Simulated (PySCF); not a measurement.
The isolated species `CC1=CC=NS1` (5-methyl-isothiazole) is ionised with synchrotron light (hν = 1150.0 eV). Calculated photoelectron kinetic energies of its computed core levels, recoil neglected:

```
line  kinetic energy (eV)
   1               859.51
   2               858.75
   3               858.69
   4               858.55
   5               745.28
```

Computed with PySCF, delta-SCF UKS SCAN, pcX-2 on the ionised atom, pcseg-1 elsewhere, spin-free X2C.

Which element, shell and site does each line come from? Numbering: `[CH3:1][c:2]1[cH:3][cH:4][n:5][s:6]1`.

Against the vacuum level, binding energy = hν − kinetic energy.

```json
{"line": "1", "binding energy (eV)": "290.49", "level": "C 1s", "atoms": "C3", "environment": "aromatic CH carbon"}
{"line": "2", "binding energy (eV)": "291.25", "level": "C 1s", "atoms": "C2", "environment": "substituted aromatic carbon"}
{"line": "3", "binding energy (eV)": "291.31", "level": "C 1s", "atoms": "C4", "environment": "aromatic CH next to a ring nitrogen"}
{"line": "4", "binding energy (eV)": "291.45", "level": "C 1s", "atoms": "C1", "environment": "benzylic-type carbon"}
{"line": "5", "binding energy (eV)": "404.72", "level": "N 1s", "atoms": "N5", "environment": "pyridine-type nitrogen"}
```

Out of reach at this photon energy: S 1s (2478.3 eV).

Where does line 5 move with hν = 800.0 eV?

To 800.0 − 404.72 = 395.28 eV; every photoline shifts by the change in photon energy, -350.0 eV.

The listed C 1s values span 0.96 eV, from C3 (bonded to 2 C (aromatic in the SMILES) and H) to C1 (bonded to C and 3 H). Summing the Pauling electronegativity differences to the bonded atoms, each weighted by its formal bond order, gives -0.35 for the lowest site and -1.05 for the highest; the largest sum, +0.39, belongs to C4, 0.14 eV below the top. The smallest sum, -1.05, belongs to C1, 0.96 eV above the lowest.

Which photon energy gives electrons from N 1s of N5 a kinetic energy of 100 eV, and what is their de Broglie wavelength?

hν = 404.72 + 100 = 504.72 eV, recoil neglected; λ = 12.264 Å/√(E/eV) = 1.23 Å.

Other core shells, valence and Auger electrons aren't listed. Not every level is listed. Isolated species at its PBE0-D3(BJ)/def2-SVP geometry, gas phase.

Cost: the PySCF run behind this (11 atoms in its input) needed 51 s (wall time) on one thread (processor not recorded).
